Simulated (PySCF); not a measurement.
Species: C6H10.
Z-matrix (Å and degrees, GFN2-xTB geometry), rows numbered from 1:
```
C 
C   1  1.5234
C   2  1.5294  1  111.34
C   3  1.4665  2  112.28  1   179.96
C   4  1.2988  3  152.47  2     0.04
C   4  1.5024  3  143.12  2   179.96
H   1  1.0883  2  110.49  3   -59.91
H   1  1.0875  2  110.71  3  -179.96
H   1  1.0884  2  110.51  3    59.94
H   2  1.0919  1  109.85  3   120.91
H   2  1.0919  1  109.85  3  -120.91
H   3  1.0955  2  109.92  1    58.60
H   3  1.0954  2  109.93  1   -58.81
H   5  1.0610  4  151.60  6  -179.89
H   6  1.0858  4  119.76  5   105.86
H   6  1.0858  4  119.84  5  -105.85
```

The closed-shell SCF was solved with PySCF and density fitting under several settings on one GFN2-xTB geometry (grid level 2 and gas phase unless stated).

| settings | basis functions | SCF cycles | E (Eh) | HOMO (eV) | LUMO (eV) | dipole (D) |
| --- | --- | --- | --- | --- | --- | --- |
| PBE/pcSseg-0 | 74 | 14 | -233.7236 | -5.80 | -0.46 | 0.90 |
| PBE0/cc-pVDZ, fitting basis def2-universal-jkfit | 134 | 9 | -234.2910 | -6.67 | 0.78 | 1.03 |

Question: Estimate the row for these settings: mPW1PW91/6-31G, start guess sap, level shift 0.1 Eh.

Answer: 
```json
{"settings": "mPW1PW91/6-31G, start guess sap, level shift 0.1 Eh", "basis functions": "74", "SCF cycles": "13", "E (Eh)": "-234.4511", "HOMO (eV)": "-6.63", "LUMO (eV)": "0.97", "dipole (D)": "0.96"}
```

Question: Over all rows, what range does the HOMO–LUMO gap span?

Answer: From 5.34 eV (PBE/pcSseg-0) to 7.60 eV (mPW1PW91/6-31G, start guess sap, level shift 0.1 Eh). The functional of the narrowest has no exact exchange, that of the widest 25 % exact exchange.

Whole jobs, the steps after the SCF included, on one thread, Arm Neoverse N1 (aarch64) (shared host):

```tsv
settings	work after the SCF	wall time	peak memory
PBE/pcSseg-0	shieldings, ring-centre shieldings	13 s	0.42 GiB
PBE0/cc-pVDZ, fitting basis def2-universal-jkfit	spin–spin couplings from 16 perturbed nuclei, spin–dipole term left out	27 s	0.60 GiB
mPW1PW91/6-31G, start guess sap, level shift 0.1 Eh	shieldings, ring-centre shieldings	11 s	0.49 GiB
```

Cycle counts include a coarse-grid stage where the run had one.

One conformer stands for the species.
